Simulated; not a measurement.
The input, for the program:

```yaml
crystal:
  periodic: [false, false, false]
  atoms:
    - {symbol: S, position_ang: [0.000000, -0.102264, -0.049242]}
    - {symbol: H, position_ang: [0.000000, 0.826887, -1.016444]}
    - {symbol: H, position_ang: [0.000000, 2.426368, 2.582966]}
basis:
  gaussian: {orbitals: 6-31G}
magnetization: {spin_polarized: false}
correlation: {method: mp2, electrons: valence}
multiplicity: 3
```

```sh
$ dft run in.yaml --threads 1 --pin off --events-out ev --progress --plain --max-ram 2393MiB
```

(1) How does this run end?

## Answers

(1) Refused. The input was made wrong on purpose (unknown input key), so the run isn't a sound calculation of what was asked.
```
Error: YAML parse error: error: line 11 column 1: unknown field `multiplicity`, expected one of crystal, accuracy, basis, kpoints, hamiltonian, magnetization, projection, total_charge, correlation, batch, efield, external_charges, scf, relax, neb, saddle, md, ramp, phonons, dielectric, real_time, elastic, magnetic_configurations, gw, evaluate, workflow, output, checkpoint, execution
  --> <input>:11:1
   |
 9 | magnetization: {spin_polarized: false}
10 | correlation: {method: mp2, electrons: valence}
11 | multiplicity: 3
   | ^ unknown field `multiplicity`, expected one of crystal, accuracy, basis, kpoints, hamiltonian, magnetization, projection, total_charge, correlation, batch, efield, external_charges, scf, relax, neb, saddle, md, ramp, phonons, dielectric, real_time, elastic, magnetic_configurations, gw, evaluate, workflow, output, checkpoint, execution
```

Run time: the MP2/6-31G run behind this (3 atoms in its input) lasted 0.03 s of wall time on one thread of Arm Neoverse V2. The host was shared with other jobs. The program was a development build.
